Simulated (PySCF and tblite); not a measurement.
Values are calculated unless marked as measured or tabulated.
1,3-Pentadiene, (Z)-, C5H8, numbered as in [CH2:1]=[CH:2]/[CH:3]=[CH:4]\[CH3:5].

Level: B3LYP-D3(BJ)/def2-TZVP//PBE0-D3(BJ)/def2-SVP, thermal terms from GFN2-xTB, symmetry numbers and mirror pairs counted. Conformers within 3 kcal/mol (GFN2-xTB free energy) were kept, 3 at most. Couplings: B3LYP/6-31G* with pcJ-1 on H (gas phase; spin-dipole term only for pairs with B, N, F, Si or P). Couplings are for ¹H. H–H couplings come out 0.1 to 0.9 Hz lower than with pcJ-1 on all atoms. Of two unlike H on one atom, a is the less shielded (PBE0/pcSseg-1). Programs: PySCF with density fitting and tblite.

Torsions listed: C1–C2–C3–C4. Of a mirror pair one member is shown.

| conformer | shape | weight % |
| --- | --- | --- |
| 1 | 180° | 99.6 |
| 2 | 36° | 0.4 |

Give the couplings in each conformer and the averages at 298.15 K (pairs that fast motion interchanges averaged).


| coupling | pairs | 1 | 2 | average (Hz) |
| --- | --- | --- | --- | --- |
| ²J(H1a,H1b) | 1 | 1.5 | 2.0 | 1.5 |
| ³J(H1a,H2) | 1 | 16.7 | 17.9 | 16.7 |
| ³J(H1b,H2) | 1 | 11.4 | 12.6 | 11.4 |
| ³J(H2,H3) | 1 | 11.3 | 6.4 | 11.3 |
| ³J(H3,H4) | 1 | 12.5 | 13.2 | 12.5 |
| ³J(H4,H5) | 3 | 8.4 | 8.1 | 8.4 |
| ²J(H5,H5) | 3 | -17.1 | -16.9 | -17.1 |

Timing: the run behind this (13 atoms in its input) took 47 s on one thread of AMD EPYC 7B13. The host was shared, so the time is rough.
